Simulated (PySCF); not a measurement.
PySCF job for dimethylamine cation (C2H7N), SMILES CNC (connectivity only; charge and spin as stated), charge +1, multiplicity 2, PBE/def2-TZVPD. Coordinates come from a B3LYP-D3(BJ)/def2-TZVP optimisation. The spin state was assumed, not searched.

```python
import numpy as np
from pyscf import gto, scf, dft, lo
from pyscf.data import radii
from pyscf.prop.polarizability import uks as pol

mol = gto.M(
    atom='''
    C     1.27338217    0.00025391   -0.20736586
    N     0.00000000    0.00000000    0.44267524
    C    -1.27338217   -0.00025391   -0.20736586
    H     1.84089649   -0.88249038    0.11857392
    H     1.15470989    0.00751202   -1.28612884
    H     1.84763389    0.87352766    0.13103515
    H     0.00000000    0.00000000    1.46270320
    H    -1.84763389   -0.87352766    0.13103514
    H    -1.84089650    0.88249038    0.11857392
    H    -1.15470989   -0.00751201   -1.28612884
    ''',
    basis='def2-TZVPD',
    charge=1,
    spin=1,
    max_memory=1600,
    verbose=4,
)
mf = dft.UKS(mol, xc='pbe').density_fit(auxbasis='def2-universal-jkfit')
mf.grids.level = 3
mf.conv_tol = 1e-10
mf.max_cycle = 100
mf.kernel()
fine, coarse = mf.grids, dft.Grids(mol).set(level=1).build(with_non0tab=True)
for _ in range(3):  # follow internal instabilities
    mf.grids = coarse
    mo, _, stable, _ = mf.stability(return_status=True, nroots=4)
    mf.grids = fine
    if stable:
        break
    mf.kernel(mf.make_rdm1(mo, mf.mo_occ))
mf.analyze()

# [left out here: the lines that compute and print the populations, bond orders and multipoles]
```

Program output:

```
PySCF version 2.14.0

[INPUT] verbose = 4
[INPUT] num. atoms = 10
[INPUT] num. electrons = 25
[INPUT] charge = 1
[INPUT] spin (= nelec alpha-beta = 2S) = 1
[INPUT] symmetry False subgroup None
[INPUT] Mole.unit = angstrom
[INPUT] Symbol           X                Y                Z      unit          X                Y                Z       unit  Magmom
[INPUT]  1 C      1.273382170000   0.000253910000  -0.207365860000 AA    2.406343553204   0.000479820360  -0.391864682985 Bohr   0.0
[INPUT]  2 N      0.000000000000   0.000000000000   0.442675240000 AA    0.000000000000   0.000000000000   0.836534965726 Bohr   0.0
[INPUT]  3 C     -1.273382170000  -0.000253910000  -0.207365860000 AA   -2.406343553204  -0.000479820360  -0.391864682985 Bohr   0.0
[INPUT]  4 H      1.840896490000  -0.882490380000   0.118573920000 AA    3.478790189773  -1.667665125763   0.224072234316 Bohr   0.0
[INPUT]  5 H      1.154709890000   0.007512020000  -1.286128840000 AA    2.182085445427   0.014195660442  -2.430431268505 Bohr   0.0
[INPUT]  6 H      1.847633890000   0.873527660000   0.131035150000 AA    3.491522030565   1.650728039632   0.247620546191 Bohr   0.0
[INPUT]  7 H      0.000000000000   0.000000000000   1.462703200000 AA    0.000000000000   0.000000000000   2.764108449525 Bohr   0.0
[INPUT]  8 H     -1.847633890000  -0.873527660000   0.131035140000 AA   -3.491522030565  -1.650728039632   0.247620527294 Bohr   0.0
[INPUT]  9 H     -1.840896500000   0.882490380000   0.118573920000 AA   -3.478790208670   1.667665125763   0.224072234316 Bohr   0.0
[INPUT] 10 H     -1.154709890000  -0.007512010000  -1.286128840000 AA   -2.182085445427  -0.014195641545  -2.430431268505 Bohr   0.0

nuclear repulsion = 84.0516677847815
number of shells = 74
number of NR pGTOs = 233
number of NR cGTOs = 174
basis = def2-TZVPD
ecp = {}


[settings echo left out]
init E= -135.034146011445
  alpha nocc = 13  HOMO = -0.239586922587691  LUMO = -0.0291386114639258
  beta  nocc = 12  HOMO = -0.406805915340439  LUMO = -0.239586922587705

WARN: HOMO -0.239586922587691 >= LUMO -0.239586922587705

cycle= 1 E= -134.700513678006  delta_E= 0.334  |g|= 0.258  |ddm|= 1.52
  alpha nocc = 13  HOMO = -0.492897075005189  LUMO = -0.214443093057167
  beta  nocc = 12  HOMO = -0.546832020593358  LUMO = -0.447447882856956
  HOMO = -0.492897075005  LUMO = -0.447447882857  gap/eV = 1.23674
cycle= 2 E= -134.632905080724  delta_E= 0.0676  |g|= 0.472  |ddm|= 0.508
  alpha nocc = 13  HOMO = -0.465616126882811  LUMO = -0.195641147753587
  beta  nocc = 12  HOMO = -0.569047092707151  LUMO = -0.408703476227881
  HOMO = -0.465616126883  LUMO = -0.408703476228  gap/eV = 1.54867
cycle= 3 E= -134.729532128259  delta_E= -0.0966  |g|= 0.066  |ddm|= 0.252
  alpha nocc = 13  HOMO = -0.479997864816678  LUMO = -0.198316034483991
  beta  nocc = 12  HOMO = -0.578851199187119  LUMO = -0.419993475723754
  HOMO = -0.479997864817  LUMO = -0.419993475724  gap/eV = 1.63280
cycle= 4 E= -134.731050333573  delta_E= -0.00152  |g|= 0.0262  |ddm|= 0.0573
  alpha nocc = 13  HOMO = -0.475706938682915  LUMO = -0.196211983404556
  beta  nocc = 12  HOMO = -0.573843368233994  LUMO = -0.413164426690084
  HOMO = -0.475706938683  LUMO = -0.41316442669  gap/eV = 1.70187
cycle= 5 E= -134.731381661871  delta_E= -0.000331  |g|= 0.00651  |ddm|= 0.0249
  alpha nocc = 13  HOMO = -0.476855056207793  LUMO = -0.196747570002689
  beta  nocc = 12  HOMO = -0.57403343150549  LUMO = -0.413490484138354
  HOMO = -0.476855056208  LUMO = -0.413490484138  gap/eV = 1.72424
cycle= 6 E= -134.731405294232  delta_E= -2.36e-05  |g|= 0.00075  |ddm|= 0.00876
  alpha nocc = 13  HOMO = -0.477085205406215  LUMO = -0.19679201116767
  beta  nocc = 12  HOMO = -0.574125744268404  LUMO = -0.41342848352981
  HOMO = -0.477085205406  LUMO = -0.41342848353  gap/eV = 1.73219
cycle= 7 E= -134.731405734769  delta_E= -4.41e-07  |g|= 0.000173  |ddm|= 0.00163
  alpha nocc = 13  HOMO = -0.477105571746502  LUMO = -0.196810925838552
  beta  nocc = 12  HOMO = -0.574113607694984  LUMO = -0.41343183736473
  HOMO = -0.477105571747  LUMO = -0.413431837365  gap/eV = 1.73265
cycle= 8 E= -134.731405752468  delta_E= -1.77e-08  |g|= 7.51e-05  |ddm|= 0.000351
  alpha nocc = 13  HOMO = -0.47709558125052  LUMO = -0.196803590122517
  beta  nocc = 12  HOMO = -0.574112719174446  LUMO = -0.413419504347726
  HOMO = -0.477095581251  LUMO = -0.413419504348  gap/eV = 1.73271
cycle= 9 E= -134.731405756066  delta_E= -3.6e-09  |g|= 1.24e-05  |ddm|= 0.000135
  alpha nocc = 13  HOMO = -0.477096603486448  LUMO = -0.196804535278549
  beta  nocc = 12  HOMO = -0.574112976383888  LUMO = -0.413421099961258
  HOMO = -0.477096603486  LUMO = -0.413421099961  gap/eV = 1.73270
cycle= 10 E= -134.731405756167  delta_E= -1.01e-10  |g|= 2.33e-06  |ddm|= 2.52e-05
  alpha nocc = 13  HOMO = -0.47709685175732  LUMO = -0.196804723696435
  beta  nocc = 12  HOMO = -0.574113324507184  LUMO = -0.413421358640431
  HOMO = -0.477096851757  LUMO = -0.41342135864  gap/eV = 1.73270
[...]
pop of  1 N 3pz       0.00115 | 0.00122
pop of  1 N 4px       0.00001 | 0.00001
pop of  1 N 4py       0.00008 | 0.00006
pop of  1 N 4pz       0.00035 | 0.00033
pop of  1 N 3dxy      0.00031 | 0.00031
pop of  1 N 3dyz      0.00010 | 0.00000
pop of  1 N 3dz^2     0.00079 | 0.00101
pop of  1 N 3dxz      0.00051 | 0.00052
pop of  1 N 3dx2-y2    0.00050 | 0.00124
pop of  1 N 4dxy      0.00007 | 0.00005
pop of  1 N 4dyz      0.00011 | 0.00010
pop of  1 N 4dz^2     0.00015 | 0.00016
pop of  1 N 4dxz      0.00011 | 0.00010
pop of  1 N 4dx2-y2    0.00022 | 0.00016
pop of  1 N 5dxy      0.00017 | 0.00013
pop of  1 N 5dyz      0.00016 | 0.00011
pop of  1 N 5dz^2     0.00033 | 0.00035
pop of  1 N 5dxz      0.00009 | 0.00009
pop of  1 N 5dx2-y2    0.00005 | 0.00005
pop of  1 N 4f-3      0.00006 | 0.00010
pop of  1 N 4f-2      0.00000 | 0.00000
pop of  1 N 4f-1      0.00002 | 0.00002
pop of  1 N 4f+0      0.00037 | 0.00043
pop of  1 N 4f+1      0.00000 | 0.00000
pop of  1 N 4f+2      0.00018 | 0.00026
pop of  1 N 4f+3      0.00011 | 0.00025
pop of  2 C 1s        0.99992 | 0.99992
pop of  2 C 2s        0.51563 | 0.52102
pop of  2 C 3s        0.00138 | 0.00131
pop of  2 C 4s        0.00067 | 0.00065
pop of  2 C 5s        0.00009 | 0.00009
pop of  2 C 6s        0.00010 | 0.00009
pop of  2 C 2px       0.44871 | 0.46598
pop of  2 C 2py       0.58502 | 0.55736
pop of  2 C 2pz       0.56117 | 0.56658
pop of  2 C 3px       0.00196 | 0.00192
pop of  2 C 3py       0.00146 | 0.00091
pop of  2 C 3pz       0.00151 | 0.00152
pop of  2 C 4px       0.00039 | 0.00037
pop of  2 C 4py       0.00012 | 0.00012
pop of  2 C 4pz       0.00017 | 0.00018
pop of  2 C 3dxy      0.00124 | 0.00005
pop of  2 C 3dyz      0.00073 | 0.00072
pop of  2 C 3dz^2     0.00043 | 0.00040
pop of  2 C 3dxz      0.00067 | 0.00071
pop of  2 C 3dx2-y2    0.00070 | 0.00073
pop of  2 C 4dxy      0.00023 | 0.00022
pop of  2 C 4dyz      0.00012 | 0.00001
pop of  2 C 4dz^2     0.00044 | 0.00043
pop of  2 C 4dxz      0.00014 | 0.00015
pop of  2 C 4dx2-y2    0.00005 | 0.00005
pop of  2 C 5dxy      0.00030 | 0.00018
pop of  2 C 5dyz      0.00012 | 0.00006
pop of  2 C 5dz^2     0.00020 | 0.00020
pop of  2 C 5dxz      0.00018 | 0.00019
pop of  2 C 5dx2-y2    0.00008 | 0.00008
pop of  2 C 4f-3      0.00001 | 0.00002
pop of  2 C 4f-2      0.00001 | 0.00001
pop of  2 C 4f-1      0.00000 | 0.00000
pop of  2 C 4f+0      0.00059 | 0.00058
pop of  2 C 4f+1      0.00007 | 0.00006
pop of  2 C 4f+2      0.00002 | 0.00002
pop of  2 C 4f+3      0.00049 | 0.00043
pop of  3 H 1s        0.42362 | 0.36514
pop of  3 H 2s        0.00268 | 0.00237
pop of  3 H 3s        0.00171 | 0.00165
pop of  3 H 2px       0.00043 | 0.00046
pop of  3 H 2py       0.00043 | 0.00033
pop of  3 H 2pz       0.00021 | 0.00013
pop of  3 H 3px       0.00040 | 0.00035
pop of  3 H 3py       0.00020 | 0.00018
pop of  3 H 3pz       0.00044 | 0.00045
pop of  4 H 1s        0.40673 | 0.40696
pop of  4 H 2s        0.00236 | 0.00235
pop of  4 H 3s        0.00168 | 0.00168
pop of  4 H 2px       0.00020 | 0.00019
pop of  4 H 2py       0.00012 | 0.00009
pop of  4 H 2pz       0.00062 | 0.00062
pop of  4 H 3px       0.00053 | 0.00053
pop of  4 H 3py       0.00044 | 0.00035
pop of  4 H 3pz       0.00008 | 0.00007
pop of  5 H 1s        0.42319 | 0.36594
pop of  5 H 2s        0.00267 | 0.00237
pop of  5 H 3s        0.00171 | 0.00166
pop of  5 H 2px       0.00043 | 0.00047
pop of  5 H 2py       0.00042 | 0.00033
pop of  5 H 2pz       0.00021 | 0.00013
pop of  5 H 3px       0.00040 | 0.00035
pop of  5 H 3py       0.00020 | 0.00018
pop of  5 H 3pz       0.00044 | 0.00044
pop of  6 H 1s        0.33594 | 0.35461
pop of  6 H 2s        0.00264 | 0.00279
pop of  6 H 3s        0.00258 | 0.00256
pop of  6 H 2px       0.00014 | 0.00013
pop of  6 H 2py       0.00113 | 0.00001
pop of  6 H 2pz       0.00063 | 0.00066
pop of  6 H 3px       0.00040 | 0.00039
pop of  6 H 3py       0.00037 | 0.00015
pop of  6 H 3pz       0.00016 | 0.00018
pop of  7 H 1s        0.42319 | 0.36594
pop of  7 H 2s        0.00267 | 0.00237
pop of  7 H 3s        0.00171 | 0.00166
pop of  7 H 2px       0.00043 | 0.00047
pop of  7 H 2py       0.00042 | 0.00033
pop of  7 H 2pz       0.00021 | 0.00013
pop of  7 H 3px       0.00040 | 0.00035
pop of  7 H 3py       0.00020 | 0.00018
pop of  7 H 3pz       0.00044 | 0.00044
pop of  8 H 1s        0.42362 | 0.36514
pop of  8 H 2s        0.00268 | 0.00237
pop of  8 H 3s        0.00171 | 0.00165
pop of  8 H 2px       0.00043 | 0.00046
pop of  8 H 2py       0.00043 | 0.00033
pop of  8 H 2pz       0.00021 | 0.00013
pop of  8 H 3px       0.00040 | 0.00035
pop of  8 H 3py       0.00020 | 0.00018
pop of  8 H 3pz       0.00044 | 0.00045
pop of  9 H 1s        0.40673 | 0.40696
pop of  9 H 2s        0.00236 | 0.00235
pop of  9 H 3s        0.00168 | 0.00168
pop of  9 H 2px       0.00020 | 0.00019
pop of  9 H 2py       0.00012 | 0.00009
pop of  9 H 2pz       0.00062 | 0.00062
pop of  9 H 3px       0.00053 | 0.00053
pop of  9 H 3py       0.00044 | 0.00035
pop of  9 H 3pz       0.00008 | 0.00007
In total            13.00000 | 12.00000
 [note: PySCF takes these on meta-Lowdin orbitals]
 ** Mulliken atomic charges   ( Nelec_alpha | Nelec_beta ) **
charge of  0C =     -0.24845  (     3.12512      3.12334 )
charge of  1N =      0.05907  (     3.86066      3.08026 )
charge of  2C =     -0.24845  (     3.12512      3.12334 )
charge of  3H =      0.19881  (     0.43012      0.37107 )
charge of  4H =      0.17441  (     0.41275      0.41284 )
charge of  5H =      0.19844  (     0.42969      0.37187 )
charge of  6H =      0.29452  (     0.34399      0.36149 )
charge of  7H =      0.19844  (     0.42969      0.37187 )
charge of  8H =      0.19881  (     0.43012      0.37107 )
charge of  9H =      0.17441  (     0.41275      0.41284 )

WARN: System has nonzero charge 1; the dipole moment is origin-dependent.
Location of origin: [0. 0. 0.]

Dipole moment(X, Y, Z, Debye): -0.00000,  0.00000,  0.92461
Mulliken charges [-0.5586  0.1454 -0.5586  0.2992  0.2645  0.2971  0.2503  0.2971  0.2992
  0.2645] spin [ 5.400e-03  8.044e-01  5.400e-03  6.010e-02 -6.000e-04  5.850e-02
 -5.130e-02  5.850e-02  6.010e-02 -6.000e-04]
lowdin charges [-0.0007  0.0481 -0.0007  0.1379  0.1131  0.1374  0.1766  0.1374  0.1379
  0.1131] spin [0.1043 0.609  0.1043 0.0436 0.0008 0.0427 0.0079 0.0427 0.0436 0.0008]
meta_lowdin charges [-0.2485  0.0591 -0.2485  0.1988  0.1744  0.1984  0.2945  0.1984  0.1988
  0.1744] spin [ 1.800e-03  7.804e-01  1.800e-03  5.910e-02 -1.000e-04  5.780e-02
 -1.750e-02  5.780e-02  5.910e-02 -1.000e-04]
bond order C1-N2: Mayer 1.074, Wiberg (Lowdin) 1.605
bond order C1-C3: Mayer 0.016, Wiberg (Lowdin) 0.266
bond order N2-C3: Mayer 1.074, Wiberg (Lowdin) 1.605
bond order C1-H4: Mayer 0.862, Wiberg (Lowdin) 0.805
bond order N2-H4: Mayer 0.043, Wiberg (Lowdin) 0.186
bond order C1-H5: Mayer 0.906, Wiberg (Lowdin) 0.830
bond order N2-H5: Mayer -0.003, Wiberg (Lowdin) 0.169
bond order C1-H6: Mayer 0.864, Wiberg (Lowdin) 0.806
bond order N2-H6: Mayer 0.043, Wiberg (Lowdin) 0.185
bond order H4-H6: Mayer 0.014, Wiberg (Lowdin) 0.103
bond order C1-H7: Mayer -0.012, Wiberg (Lowdin) 0.144
bond order N2-H7: Mayer 0.943, Wiberg (Lowdin) 0.850
bond order C3-H7: Mayer -0.012, Wiberg (Lowdin) 0.144
bond order N2-H8: Mayer 0.043, Wiberg (Lowdin) 0.185
bond order C3-H8: Mayer 0.864, Wiberg (Lowdin) 0.806
bond order N2-H9: Mayer 0.043, Wiberg (Lowdin) 0.186
bond order C3-H9: Mayer 0.862, Wiberg (Lowdin) 0.805
bond order H8-H9: Mayer 0.014, Wiberg (Lowdin) 0.103
bond order N2-H10: Mayer -0.003, Wiberg (Lowdin) 0.169
bond order C3-H10: Mayer 0.906, Wiberg (Lowdin) 0.830
dipole / D [-0.      0.      0.9246] traceless quadrupole (Buckingham) / D A [[ 6.4583 -0.0137  0.    ]
 [-0.0137 -5.6108 -0.    ]
 [ 0.     -0.     -0.8474]]
ESP charges [-0.3975  0.1407 -0.3975  0.2266  0.2254  0.2263  0.2979  0.2263  0.2266
  0.2254]
Isotropic polarizability 34.1097015704
Polarizability anisotropy 18.2233288486
```

The run converged.
